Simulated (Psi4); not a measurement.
# [SiH5]− (SMILES [H][Si-]([H])([H])([H])[H]) at SCS-MP2/jun-cc-pVDZ (fitted SCF)

What is the energy change on altering one bond length of [SiH5]− at SCS-MP2/jun-cc-pVDZ (fitted SCF)? 

The results are computed with Psi4 1.11.

4 further runs of the same task are left out: 4 set aside as unsound or not needed.

**1. Starting point**

[SiH5]−: 6 atoms, total charge -1, spin state singlet. SMILES: `[H][Si-]([H])([H])([H])[H]`. The shape is that of a GFN2-xTB optimisation.

Bond lengths: Si1–H2 1.639 Å, Si1–H3 1.644 Å, Si1–H4 1.491 Å, Si1–H5 1.491 Å, Si1–H6 1.491 Å. Angles: H2–Si1–H3 179.9°, H2–Si1–H4 90.0°, H2–Si1–H5 90.0°, H2–Si1–H6 90.1°, H3–Si1–H4 89.9°, H3–Si1–H5 90.0°, H3–Si1–H6 90.0°, H4–Si1–H5 120.1°, H4–Si1–H6 120.0°, H5–Si1–H6 120.0°.

**2. The energy at SCS-MP2/jun-cc-pVDZ (fitted SCF)**

File h5si.inp:

```
memory 1.6 GB

molecule system {
  -1 1
  Si    -0.00045353     0.00043464     0.00277790
  H     -0.03758665    -0.01472097     3.09898077
  H      0.04117713     0.01485325    -3.10376178
  H      2.81688245     0.02239325     0.03628274
  H     -1.43156203     2.42848704    -0.00495108
  H     -1.38843848    -2.45144722    -0.02932855
  units bohr
  symmetry c1
}

set {
  basis jun-cc-pVDZ
  scf_type disk_df
  freeze_core true
  mp2_type conv
}

energy('scs-mp2')
print_variables()
```

On the command line:

```bash
psi4 -i h5si.inp -o h5si.out -n 1
```

h5si.out:

```text
[...]
  Running in c1 symmetry.
[...]
  Nuclear repulsion =   26.139781456709677
[...]
  Multiplicity = 1
[...]
  Nalpha       = 10
  Nbeta        = 10
[...]
    Number of basis functions: 47
[...]
   @DF-RHF iter   1:  -291.70572660774309   -4.32999e-01   3.90798e-03 DIIS/ADIIS
[...]
   @DF-RHF iter   9:  -291.74358641464187   -7.27596e-12   4.25918e-09 DIIS
[...]
    Orbital Energies [Eh]
    ---------------------
    Doubly Occupied:
       1A    -68.568733     2A     -5.906460     3A     -4.014375
       4A     -4.014369     5A     -4.012108     6A     -0.500503
       7A     -0.267735     8A     -0.267649     9A     -0.239744
      10A     -0.081472
[...]
  @DF-RHF Final Energy:  -291.74358641464187
   => Energetics <=
    Nuclear Repulsion Energy =             26.1397814567096773
    One-Electron Energy =                -460.0204400070661563
    Two-Electron Energy =                 142.1370721357146749
    Total Energy =                       -291.7435864146418112
[...]
 Multipole Moments:
 ------------------------------------------------------------------------------------
     Multipole            Electronic (a.u.)      Nuclear  (a.u.)        Total (a.u.)
 ------------------------------------------------------------------------------------
 L = 1.  Multiply by 2.5417464519 to convert [e a0] to [Debye]
 Dipole X            :         -0.0025089            0.0011509           -0.0013580
 Dipole Y            :          0.0015792           -0.0010953            0.0004838
 Dipole Z            :          0.0213286           -0.0070006            0.0143280
 Magnitude           :                                                    0.0144003
[...]
	SCS-MP2 Total Energy (a.u.)        :  -291.90636034177896
	SOS-MP2 Total Energy (a.u.)        :  -291.90100719122722
	SCSN-MP2 Total Energy (a.u.)       :  -291.77185104955481
[...]
	SOS-PI-MP2 Total Energy (a.u.)     :  -291.92724398732480
[...]
	MP2 Total Energy (a.u.)            :  -291.89082984678475
[...]
```

It took 2.2 s on 1 thread of AMD EPYC 7R43 (Zen 3), shared host; peak memory 0.25 GiB.

**3. The distorted shape, same level**

File job.json:

```json
{
 "schema_name": "qcschema_input",
 "schema_version": 1,
 "molecule": {
  "schema_name": "qcschema_molecule",
  "schema_version": 2,
  "symbols": ["Si", "H", "H", "H", "H", "H"],
  "geometry": [-0.0046166, -0.00100722, 0.31346399, -0.04174972, -0.01616283, 3.40966686, 0.04117713, 0.01485325, -3.10376178, 2.81271939, 0.02095139, 0.34696883, -1.43572509, 2.42704518, 0.30573501, -1.39260154, -2.45288908, 0.28135754],
  "molecular_charge": -1,
  "molecular_multiplicity": 1,
  "fix_symmetry": "c1"
 },
 "driver": "energy",
 "model": {
  "method": "scs-mp2",
  "basis": "jun-cc-pVDZ"
 },
 "keywords": {
  "reference": "rhf",
  "scf_type": "disk_df",
  "freeze_core": true,
  "mp2_type": "conv"
 }
}
```

On the command line:

```bash
psi4 --qcschema job.json -n 1 --memory 1600MB
```

stdout:

```text
[...]
  Running in c1 symmetry.
[...]
  Nuclear repulsion =   25.684426683029987
[...]
  Multiplicity = 1
[...]
  Nalpha       = 10
  Nbeta        = 10
[...]
    Number of basis functions: 47
[...]
   @DF-RHF iter   1:  -291.70511304328227   -4.86703e-01   3.76984e-03 ADIIS/DIIS
[...]
   @DF-RHF iter  10:  -291.74184702352147   -2.04636e-12   2.15256e-09 DIIS
[...]
    Orbital Energies [Eh]
    ---------------------
    Doubly Occupied:
       1A    -68.581189     2A     -5.918140     3A     -4.025863
       4A     -4.025857     5A     -4.023856     6A     -0.502095
       7A     -0.275027     8A     -0.274939     9A     -0.229472
      10A     -0.083575
[...]
  @DF-RHF Final Energy:  -291.74184702352147
   => Energetics <=
    Nuclear Repulsion Energy =             25.6844266830299865
    One-Electron Energy =                -458.9725242339023339
    Two-Electron Energy =                 141.5462505273508782
    Total Energy =                       -291.7418470235214727
[...]
 Multipole Moments:
 ------------------------------------------------------------------------------------
     Multipole            Electronic (a.u.)      Nuclear  (a.u.)        Total (a.u.)
 ------------------------------------------------------------------------------------
 L = 1.  Multiply by 2.5417464519 to convert [e a0] to [Debye]
 Dipole X            :         -0.0091577            0.0028995           -0.0062582
 Dipole Y            :         -0.0008247           -0.0004897           -0.0013145
 Dipole Z            :          0.5287832           -0.1374948            0.3912884
 Magnitude           :                                                    0.3913407
[...]
	SCS-MP2 Total Energy (a.u.)        :  -291.90391278694369
	SOS-MP2 Total Energy (a.u.)        :  -291.89866477524629
	SCSN-MP2 Total Energy (a.u.)       :  -291.76955652528375
[...]
	SOS-PI-MP2 Total Energy (a.u.)     :  -291.92480106720041
[...]
	MP2 Total Energy (a.u.)            :  -291.88827251838433
[...]
```

The result, in JSON:

```text
{
 "driver": "energy",
 "model": {
  "method": "scs-mp2",
  "basis": "jun-cc-pVDZ"
 },
 "success": true,
 "return_result": -291.9039127869437,
 "properties": {
  "calcinfo_nbasis": 47,
  "calcinfo_nmo": 47,
  "calcinfo_nalpha": 10,
  "calcinfo_nbeta": 10,
  "calcinfo_natom": 6,
  "nuclear_repulsion_energy": 25.684426683029987,
  "return_energy": -291.9039127869437,
  "scf_one_electron_energy": -458.97252423390233,
  "scf_two_electron_energy": 141.54625052735088,
  "scf_dipole_moment": [-0.00625824417077428, -0.0013144808198120583, 0.391288418038363],
  "scf_total_energy": -291.7418470235215,
  "scf_iterations": 10,
  "mp2_same_spin_correlation_energy": -0.015744035092212273,
  "mp2_opposite_spin_correlation_energy": -0.13068145977065793,
  "mp2_singles_energy": 0.0,
  "mp2_doubles_energy": -0.1464254948628702,
  "mp2_correlation_energy": -0.1464254948628536,
  "mp2_total_energy": -291.8882725183843
 }
}
```

Run time: 2.3 s. Hardware: 1 thread of AMD EPYC 7R43 (Zen 3), shared host; peak memory 0.27 GiB.

**4. Results**

At SCS-MP2/jun-cc-pVDZ (fitted SCF), 5 core orbitals frozen:

```
                                                              quantity          value
                                             first shape: total energy  -291.90636 Eh
                      first shape: HOMO energy (Hartree–Fock orbitals)       -2.22 eV
                      first shape: LUMO energy (Hartree–Fock orbitals)        5.52 eV
    first shape: HOMO–LUMO gap (to an unbound level, set by the basis)        7.74 eV
              first shape: correlation energy (5 core orbitals frozen)     -162.8 mEh
                                         distorted shape: total energy  -291.90391 Eh
                  distorted shape: HOMO energy (Hartree–Fock orbitals)       -2.27 eV
                  distorted shape: LUMO energy (Hartree–Fock orbitals)        5.48 eV
distorted shape: HOMO–LUMO gap (to an unbound level, set by the basis)        7.76 eV
          distorted shape: correlation energy (5 core orbitals frozen)     -162.1 mEh
    energy change with the Si1–H3 bond stretched from 1.644 to 1.808 Å       0.067 eV
```

With the Si1–H3 bond stretched from 1.644 to 1.808 Å the energy rises by 0.07 eV (1.5 kcal/mol). The first shape isn't relaxed at this level, so the change isn't measured from a minimum.
